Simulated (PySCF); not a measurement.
# SiH2Cl− (SMILES [SiH2-]Cl) at FCI/STO-3G

Aim: the energy change on altering one bond length of SiH2Cl− at FCI/STO-3G, from 2 runs. The job is set up through a Python script.

Program for the calculation: PySCF 2.14.0.

11 further runs of the same task are left out: 3 that didn't finish, 8 set aside as unsound or not needed.

### Step 1. The structure to begin with

SiH2Cl−: 4 atoms, total charge -1, spin state singlet. SMILES: `[SiH2-]Cl`. The shape is that of a GFN2-xTB optimisation.

Bond lengths: Si1–Cl2 2.290 Å, Si1–H3 1.492 Å, Si1–H4 1.493 Å. Angles: Cl2–Si1–H3 95.2°, Cl2–Si1–H4 94.9°, H3–Si1–H4 98.8°.

### Step 2. A single-point energy at FCI/STO-3G

Input file calc.py:

```python
from pyscf import gto, mcscf
from pyscf import fci

system = gto.M(
    atom='''
Si    -0.487890     0.431230     0.253920
Cl     1.672110    -0.122480     0.774530
H     -0.971070    -0.977580     0.165380
H     -0.213160     0.668840    -1.193830
''',
    max_memory=1860,
    basis='sto-3g',
    verbose=3,
    charge=-1,
)

mf = system.RHF()
mf.conv_tol = 1e-10
mf.kernel()
if not mf.converged:
    mf = mf.newton().run(mf.mo_coeff, mf.mo_occ)

cas = mcscf.CASCI(mf, mf.mo_coeff.shape[-1] - 10, (system.nelec[0] - 10, system.nelec[1] - 10))  # full CI above the frozen core
cas.fcisolver = fci.direct_spin0.FCI(system)  # even spin states alone
cas.kernel()
print('<S^2> = %.4f' % cas.fcisolver.spin_square(cas.ci, cas.ncas, cas.nelecas)[0])
energy = cas.e_tot
print('Final energy', energy)
```

Command:

```bash
$ OMP_NUM_THREADS=1 python calc.py
```

The program printed:

```text
converged SCF energy = -741.238936619013
CASCI E = -741.287977288639  E(CI) = -31.3877078677285  S^2 = 0.0000000
<S^2> = 0.0000
Final energy -741.2879772886387
```

Run time: 0.73 s. Hardware: 1 thread of Arm Neoverse V2, shared host; peak memory 0.12 GiB.

### Step 3. The distorted shape, same level

Input file run.py:

```python
from pyscf import gto, scf, mcscf
from pyscf import fci

mol = gto.M(
    atom=[
    ('Si', (0.091930, 2.121813, 0.360169)),
    ('Cl', (2.251930, 1.568103, 0.880779)),
    ('H', (-0.971070, -0.977580, 0.165380)),
    ('H', (0.366660, 2.359423, -1.087581)),
],
    verbose=3,
    max_memory=1860,
    spin=0,
    charge=-1,
    basis='sto-3g',
)

mf = scf.RHF(mol)
mf.conv_tol = 1e-10
mf.kernel()
if not mf.converged:
    mf = mf.newton().run(mf.mo_coeff, mf.mo_occ)

cas = mcscf.CASCI(mf, mf.mo_coeff.shape[-1] - 10, (mol.nelec[0] - 10, mol.nelec[1] - 10))  # full CI above the frozen core
cas.fcisolver = fci.direct_spin0.FCI(mol)  # even spin states alone
cas.kernel()
print('<S^2> = %.4f' % cas.fcisolver.spin_square(cas.ci, cas.ncas, cas.nelecas)[0])
etot = cas.e_tot
print(f'total energy: {etot:.8f} hartree')
```

Command:

```bash
$ OMP_NUM_THREADS=1 python run.py
```

The program printed:

```text
converged SCF energy = -740.988234810716
CASCI E = -741.121259295742  E(CI) = -29.9396158286899  S^2 = 0.0000000
<S^2> = 0.0000
total energy: -741.12125930 hartree
```

It took 0.74 s on 1 thread of Arm Neoverse V2, shared host; peak memory 0.12 GiB.

### Step 4. Summary of results

At FCI/STO-3G, 10 core orbitals frozen:

| quantity | value |
| --- | --- |
| first shape: total energy | -741.28798 Eh |
| first shape: HOMO energy (Hartree–Fock orbitals) | 1.55 eV |
| first shape: LUMO energy (Hartree–Fock orbitals) | 16.72 eV |
| first shape: HOMO–LUMO gap (to an unbound level, set by the basis) | 15.17 eV |
| first shape: correlation energy (10 core orbitals frozen) | -49.0 mEh |
| distorted shape: total energy | -741.12126 Eh |
| distorted shape: HOMO energy (Hartree–Fock orbitals) | 3.92 eV |
| distorted shape: LUMO energy (Hartree–Fock orbitals) | 10.14 eV |
| distorted shape: HOMO–LUMO gap (to an unbound level, set by the basis) | 6.22 eV |
| distorted shape: correlation energy (10 core orbitals frozen) | -133.0 mEh |
| energy change with the Si1–H3 bond stretched from 1.492 to 3.282 Å | 4.537 eV |

**Reading.** With the Si1–H3 bond stretched from 1.492 to 3.282 Å the energy rises by 4.54 eV (438 kJ/mol). The first shape isn't relaxed at this level, so the change isn't measured from a minimum. The minimal basis adds a large error of its own. Mulliken charges (first shape) of the mean-field density run from -0.66 on Cl2 to +0.26 on Si1. The HOMO (first shape) lies at positive energy, 1.55 eV: the electron is unbound at this level or held by a compact basis; values depend on the basis. Mulliken charges (distorted shape) of the mean-field density run from -0.61 on H3 to +0.45 on Si1; they depend strongly on the basis. The HOMO (distorted shape) lies at positive energy, 3.92 eV: the electron is unbound at this level or held by a compact basis; values depend on the basis.
